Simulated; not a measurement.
Reaction (substitution at a C–N bond): `CCNCN` + H–F → `CCF` + `NCN`

Program: an electronic-structure code. Geometries: PBE0-D4/def2-TZVP. ΔE: electronic, gas phase. CCSD(T)/CBS adds triple-zeta CCSD(T) − MP2 to the extrapolated MP2 energy (def2 sets, frozen cores). This one scheme is used for every species. Functionals use def2-TZVPP. B3LYP here is the variant with VWN-RPA as its local correlation; programs differ in this. One conformer a species, not always the lowest.

```csv
level,ΔE (kJ/mol)
ωB97M-V,5.3
B3LYP,-7.9
CCSD/def2-TZVPP,10.7
CCSD/CBS(def2),13.5
```

(1) What does CCSD(T)/CBS give? (An estimate is asked.)

Largest T1 diagnostic among the species: 0.010.

Answers

(1) Computed: +16.2 kJ/mol. The listed levels differ from it by -10.9, -24.1, -5.5, -2.7 kJ/mol.

The D4 term adds +10.5 kJ/mol with B3LYP and +6.1 kJ/mol with PBE0; it sums over pairs of atoms, weighted by their polarisabilities, and B3LYP, whose exchange is more repulsive, gets the larger term. From PBE to PBE0 (25 % exact exchange), in def2-TZVPP and without D4, ΔE moves by +4.2 kJ/mol. In def2-TZVPP, CCSD(T) changes the Hartree–Fock value by +24.8 kJ/mol (the triples alone add +2.7 kJ/mol) and MP2 changes it by +33.2 kJ/mol.

CCSD(T)/CBS has its own doubt, a few kJ/mol and more with outer-core shells, so smaller differences from it don't rank the levels.

Wall times of runs on species here (2 to 15 atoms): PBE0-D4/def2-TZVPP single point (4 runs), 0.15 to 3.3 s each on 2 to 4 threads; PBE0-D4/def2-TZVP vibrational analysis (3 runs), 1.2 to 65 s each on 2 threads. They ran on Arm Neoverse V1 or Arm Neoverse V2 (where recorded). Some hosts were shared, and the program was a development build.
